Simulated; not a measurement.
**One shape, several levels: SiH3 (SMILES [SiH3])**

Aim: a comparison of 6 runs (UHF/3-21G, UHF/6-31G*, U-wB97M-V/3-21G, UB3LYP/6-31G*, UBLYP/6-31G*, UHSE06/6-31G*) of SiH3. 

The calculation is run with an electronic-structure code.

61 further runs of the same task are left out: 61 set aside as unsound or not needed.

## Step 1: Starting point

SiH3: 4 atoms, total charge 0, spin state doublet. As SMILES, `[SiH3]`. The H2–Si1 distance was set to 2.897 Å, away from the relaxed value. At this shape a bond of the SMILES string is far longer than usual.

Bond lengths: Si1–H3 1.449 Å, Si1–H4 1.448 Å. Angles: H3–Si1–H4 115.3°.

## Step 2: A single-point energy at UHF/3-21G (run 1)

File job.yaml:

```yaml
basis:
  gaussian: {orbitals: 3-21G.json}
crystal:
  periodic: [false, false, false]
  atoms:
    - {symbol: Si, position_ang: [-0.173985, -0.699571, -1.335804]}
    - {symbol: H, position_ang: [0.587110, 0.661780, 1.105640]}
    - {symbol: H, position_ang: [-0.575505, -2.082261, -1.177324]}
    - {symbol: H, position_ang: [-0.979255, 0.078039, -2.254654]}
magnetization: {spin_polarized: true, initial_magnetization: 1}
hamiltonian: {xc: hf}
accuracy: high
```

The basis set 3-21G is read from a file made from the Basis Set Exchange's data (not shown).

Launch:

```bash
$ dft run job.yaml --threads 1 --pin off --max-ram 2610MiB --events-out events.jsonl --progress --plain --runs-dir runs
```

The program printed:

```text
Warning: RAYON_NUM_THREADS=1 ignored (pool sized by the plan → 1); use --threads N
Functional definition: HF
  name "HF"
  exchange = exact_x
  correlation = 0
370 factors; integrals over basis functions are off by at most 3.8e-9 eV
mean field evaluation 1: about -7861.3690 eV, gradient 7.1e0 eV
mean field evaluation 2: about -7861.3691 eV, gradient 7.1e0 eV
mean field evaluation 4: about -7862.7099 eV, gradient 3.1e0 eV
mean field evaluation 8: about -7863.4585 eV, gradient 3.3e-1 eV
mean field evaluation 16: about -7863.4616 eV, gradient 1.6e-8 eV
mean field evaluation 32: about -7863.4369 eV, gradient 5.9e-1 eV
mean field -7863.58227927 eV, -288.9813186355 hartree, gradient 1.9e-8 eV, S^2 1.641848; 2 other end points of the search recorded, 0 dependent functions left out
reference -7863.58227927 eV, -288.9813186355 hartree; 9, 8 occupied and 10, 11 virtual orbitals, 370 factors
Total energy: -7863.58227927 eV, -288.9813186355 hartree
```

Wall time 0.14 s (1 thread of Arm Neoverse V2, shared host).

## Step 3: The energy at UHF/6-31G(d) (spherical functions) (run 2)

File run.yaml:

```yaml
crystal:
  periodic: [false, false, false]
  atoms:
    - symbol: Si
      position_ang: [-0.173985, -0.699571, -1.335804]
    - symbol: H
      position_ang: [0.587110, 0.661780, 1.105640]
    - symbol: H
      position_ang: [-0.575505, -2.082261, -1.177324]
    - symbol: H
      position_ang: [-0.979255, 0.078039, -2.254654]
basis:
  gaussian: {orbitals: 6-31G_st_-spherical.json}
magnetization: {spin_polarized: true, initial_magnetization: 1}
hamiltonian: {xc: hf}
accuracy: high
```

The basis set 6-31G* is read from a file made from the Basis Set Exchange's data (not shown).

Launch:

```bash
$ dft run run.yaml --threads 1 --pin off --max-ram 2610MiB --events-out events.jsonl --progress --plain --runs-dir runs
```

The program printed:

```text
Warning: RAYON_NUM_THREADS=1 ignored (pool sized by the plan → 1); use --threads N
[... 4 set-up lines as earlier in the session ...]
448 factors; integrals over basis functions are off by at most 3.5e-9 eV
mean field evaluation 1: about -7902.5504 eV, gradient 7.7e0 eV
mean field evaluation 2: about -7902.5822 eV, gradient 7.8e0 eV
mean field evaluation 4: about -7904.0128 eV, gradient 3.1e0 eV
mean field evaluation 8: about -7904.7614 eV, gradient 6.8e-1 eV
mean field evaluation 16: about -7904.7818 eV, gradient 1.7e-8 eV
mean field evaluation 32: about -7904.7480 eV, gradient 1.7e-8 eV
mean field -7904.78184674 eV, -290.4953748143 hartree, gradient 3.8e-8 eV, S^2 1.331049; 1 other end points of the search recorded, 0 dependent functions left out
reference -7904.78184674 eV, -290.4953748143 hartree; 9, 8 occupied and 15, 16 virtual orbitals, 448 factors
Total energy: -7904.78184674 eV, -290.4953748143 hartree
```

Run time: 0.18 s. Hardware: 1 thread of Arm Neoverse V2, shared host.

Runs 3 to 5 aren't shown in full; the table further down has their settings and results.

## Step 4: A single-point energy at UHSE06/6-31G(d) (spherical functions) (run 6)

File run.yaml:

```yaml
basis:
  gaussian:
    orbitals: 6-31G_st_-spherical.json
crystal:
  periodic: [false, false, false]
  atoms:
    - {symbol: Si, position_ang: [-0.173985, -0.699571, -1.335804]}
    - {symbol: H, position_ang: [0.587110, 0.661780, 1.105640]}
    - {symbol: H, position_ang: [-0.575505, -2.082261, -1.177324]}
    - {symbol: H, position_ang: [-0.979255, 0.078039, -2.254654]}
magnetization:
  spin_polarized: true
  initial_magnetization: 1
hamiltonian:
  xc: hse06
accuracy: high
```

The basis set 6-31G* is read from a file made from the Basis Set Exchange's data (not shown).

Launch:

```bash
$ dft run run.yaml --threads 1 --pin off --max-ram 2610MiB --events-out events.jsonl --progress --plain --runs-dir runs
```

The program printed:

```text
Warning: RAYON_NUM_THREADS=1 ignored (pool sized by the plan → 1); use --threads N
Functional definition: HSE06
  name "HSE06"
  parameter a = 0.25
  parameter omega = 0.11/bohr
  exchange = pbe_x - a*pbe_x_sr(omega) + a*exact_x_sr(omega)
  correlation = pbe_c
448 factors; integrals over basis functions are off by at most 3.5e-9 eV
69 factors; integrals over basis functions are off by at most 9.6e-10 eV
mean field evaluation 1: about -7916.4766 eV, gradient 4.2e0 eV
mean field evaluation 2: about -7916.5767 eV, gradient 4.1e0 eV
mean field evaluation 4: about -7916.9585 eV, gradient 9.9e-1 eV
mean field evaluation 8: about -7917.0560 eV, gradient 2.2e-2 eV
mean field evaluation 16: about -7917.0560 eV, gradient 3.3e-5 eV
mean field evaluation 32: about -7916.8587 eV, gradient 3.2e-3 eV
mean field -7917.05595427 eV, -290.9464399462 hartree, gradient 1.8e-8 eV, S^2 1.142605; 1 other end points of the search recorded, 0 dependent functions left out
reference -7917.05595733 eV, -290.9464400586 hartree; 9, 8 occupied and 15, 16 virtual orbitals, 448 factors
Total energy: -7917.05595733 eV, -290.9464400586 hartree
```

Run time: 3 s. Hardware: 1 thread of Arm Neoverse V2, shared host; peak memory 0.11 GiB.

## Step 5: The series

```csv
run,level,energy (Eh),⟨S²⟩,wall time
1,UHF/3-21G,-288.981319,1.642,0.14 s
2,UHF/6-31G* (spherical functions),-290.495375,1.331,0.18 s
3,U-wB97M-V/3-21G,-289.514666,1.034,18 s
4,UB3LYP/6-31G* (spherical functions),-291.108124,1.050,2.4 s
5,UBLYP/6-31G* (spherical functions),-291.076324,0.960,1.2 s
6,UHSE06/6-31G* (spherical functions),-290.946440,1.143,3 s
```

## Step 6: Summary of results

| quantity | value |
| --- | --- |
| run 6: total energy | -290.94644 Eh |
| run 6: ⟨S²⟩ | 1.143 |

What this shows: Totals of different functionals can't be ranked against each other. Spin contamination of the reference: run 1 ⟨S²⟩ = 1.64, run 2 ⟨S²⟩ = 1.33, run 6 ⟨S²⟩ = 1.14, run 4 ⟨S²⟩ = 1.05, run 3 ⟨S²⟩ = 1.03, run 5 ⟨S²⟩ = 0.96. Where it is this large, the reference is a mixture of spin states, and values that rest on it are in doubt. All runs together took 25 s, the longest 18 s.
